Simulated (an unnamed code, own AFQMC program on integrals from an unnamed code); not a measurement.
Breaking Al4–O6 in C3H10AlNO, singlet

```xyz
16

C     0.3236   -1.4701   -0.8952
N     0.0876   -0.6659    0.2762
C     0.1178   -1.4320    1.4941
Al   -0.2071    1.0988    0.1950
C    -0.2411    2.0595   -1.4970
O    -0.4624    1.9834    1.6333
H    -0.4342   -2.2718   -1.0137
H     1.3133   -1.9709   -0.8678
H     0.2949   -0.8566   -1.8099
H     1.0962   -1.9299    1.6542
H    -0.6515   -2.2312    1.5074
H    -0.0667   -0.7892    2.3696
H    -0.5710    3.0989   -1.3445
H    -0.9214    1.5944   -2.2289
H     0.7573    2.0944   -1.9639
H    -0.4582    1.6654    2.5357
```

Products: C3H9AlN (doublet; CH3–N(–CH3)–Al–CH3) and HO (doublet), each relaxed with PBE0/def2-SVP like the molecule; electronic energies without zero-point terms. Determinants: RHF, UHF and UHF in that order.

Basis def2-SVP. Only valence electrons are correlated. Integrals, coupled cluster, full CI and functionals: unnamed code; the random walks run on the same integrals in our own AFQMC program. ph-AFQMC/CISD is guided by a CISD state made of CCSD amplitudes; releasing the constraint for a short imaginary time cuts its bias at the price of noise, slowly where states lie close. Uncertainties: one standard error, sampling alone. The errors of all members are added in quadrature.

No full CI on the walks' own integrals is used here. The released AFQMC energy serves as the reference, which it does only where one determinant dominates, the energy is flat over the last release times and near the phaseless one (40 meV or 2 meV an electron, half that with transition metals). On small molecules, where full CI could be run and the noise was under 10 meV, such values lay within 10 meV of it in 19 cases of 20, a flattering rate, since the rule was set on those same cases; what remains of the bias isn't in the error bar. Each member takes its own surest rung, up to full CI.

The best estimate is CCSD(T) at the basis-set limit (CBS: def2-TZVPP and def2-QZVPP, with their diffuse functions for anions and beside diffuse sets, MP2 extrapolated, CCSD(T) minus MP2 from TZVPP) plus the step from CCSD(T) to AFQMC with the constraint released in def2-SVP. Rows without CBS are in def2-SVP, the functionals in def2-TZVP; B2PLYP and the wave-function rows carry a basis error of their own. Core correlation and relativity beyond core potentials are missing, and ± holds the sampling alone.

Cautions: C₃H₁₀AlNO (singlet): the released value is read at 0.63 1/Eh with a noise of 18 meV, more than in the cases checked, later times being too noisy (meV from the phaseless value at times in 1/Eh: -20 ± 19 at 0.21, -26 ± 16 at 0.42, -5 ± 18 at 0.63, 19 ± 23 at 0.90); C₃H₉AlN (doublet): the released value is read at 0.90 1/Eh with a noise of 24 meV, more than in the cases checked (meV from the phaseless value at times in 1/Eh: -4 ± 32 at 0.21, 4 ± 25 at 0.42, 7 ± 25 at 0.63, 0 ± 24 at 0.90); HO (doublet): full CI with its own frozen core.

Best estimate: 5.830 ± 0.030 eV.

```tsv
level	bond energy (eV)	error against the best estimate (eV)
HF	4.262	-1.569 ± 0.030
MP2	5.701	-0.129 ± 0.030
CCSD	5.383	-0.447 ± 0.030
CCSD(T)	5.420	-0.410 ± 0.030
ph-AFQMC/CISD	5.421 ± 0.024	-0.410 ± 0.039
released AFQMC	5.423 ± 0.030	-0.407
HF/CBS	4.284	-1.546 ± 0.030
MP2/CBS	6.127	0.296 ± 0.030
CCSD(T)/CBS	5.827	-0.003 ± 0.030
PBE	5.543	-0.287 ± 0.030
r2SCAN	5.519	-0.311 ± 0.030
PBE0	5.468	-0.362 ± 0.030
B3LYP	5.515	-0.315 ± 0.030
wB97M-V	5.837	0.006 ± 0.030
B2PLYP	5.660	-0.170 ± 0.030
```

Correlation beyond CCSD(T) changes it by less than twice the noise. Going to the basis-set limit adds 0.407 eV at CCSD(T). The perturbative (T) step is worth +0.037 eV. The functionals spread over 0.369 eV; wB97M-V comes nearest and PBE0 is 0.362 eV too low.

Best estimates are given only where the step beyond CCSD(T) is under 0.3 eV and no member's determinant is very poor (T1 over 0.05, or 0.07 for open shells, ⟨S²⟩ too high by 0.3, two states mixed), so the hardest cases are missing from such tables.

The functionals ran in a triple-zeta set and keep a basis error of their own, a few kJ/mol for each bond in atomization energies and more for double hybrids, so close places among them and the extrapolated levels can swap.

Each member of a difference takes its own highest rung, so a best estimate needn't equal the limit plus the step of one row. Released energies are given only where the last usable release times agree within the noise; a slower fall can still hide under it.

Run times (inputs of 14 to 16 atoms), on AMD EPYC 7R13 (Zen 3): PBE/def2-SVP in the unnamed code (2 runs), 4.9 to 7 s each on one thread; PBE0/def2-SVP in the unnamed code (2 runs), 6 to 8.5 s each on one thread; CCSD(T)/def2-SVP in the unnamed code (2 runs), 5.5 to 13 s each on one NVIDIA H100 GPU, with one thread; B2PLYP/def2-SVP in the unnamed code (2 runs), 7.5 to 12 s each on one thread; wB97M-V/def2-SVP in the unnamed code (2 runs), 23 to 31 s each on one thread. The times give a sense of scale, and aren't a controlled comparison. The hosts and some GPUs were shared, so the times are rough. The unnamed code was a development build.
